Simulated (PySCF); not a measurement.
Structure elucidation problem

An unknown has the formula CH$_{2}$FNO. Its calculated NMR data are:

¹H NMR (300 MHz, computed): δ 4.03 (br s, 2H).

¹³C{¹H} NMR (computed): δ 151.3 (C, d, J = 360.7 Hz).

[PySCF 2.14: PBE0-D3(BJ)/def2-SVP structure; spin–spin couplings from B3LYP/pcJ-1; PBE/pcSseg-2 with gauge-including orbitals; non-relativistic Hamiltonian; no solvent; single conformer; equivalent nuclei averaged]

δ = σ(ref) − σ, references computed at the same level: ¹H (31.18 ppm) and ¹³C (179.39 ppm) vs TMS.

Task: What is the structure?

Result: 
1. Rings plus π bonds: 1 (no ring in the answer).
2. Carbon types of the structure: 1 × C, leaving 2 H on heteroatoms.
3. δC 151.3: carbonyl carbon.
4. δH 4.03: hydrogen on an amide-type nitrogen; labile proton, position sensitive to the medium.

The compound is carbamyl fluoride.

The OH or NH signal is concentration- and solvent-dependent in practice; the value given is the gas-phase one. Common functionals overestimate the size of one-bond C–F couplings by tens of Hz; these are unscaled. Shifts are as computed, not scaled to solution data. Of 1211 compounds with measured shifts, 218 miss one by over three times the rms of a fit or turn the order of signals round; such compounds aren't used in these exercises. Hydrogen bonding in solution deshields acid and N–H amide carbonyl carbons by as much as 10 ppm beyond these values.

Wall time of the runs with 6 atoms in the input: B3LYP/pcJ-1 indirect spin-spin coupling, 6.3 s; PBE/pcSseg-2 NMR shielding, 11 s. They ran on one thread of Arm Neoverse V1. Each time covers all that its run computed. The hosts were shared, so the times are rough.
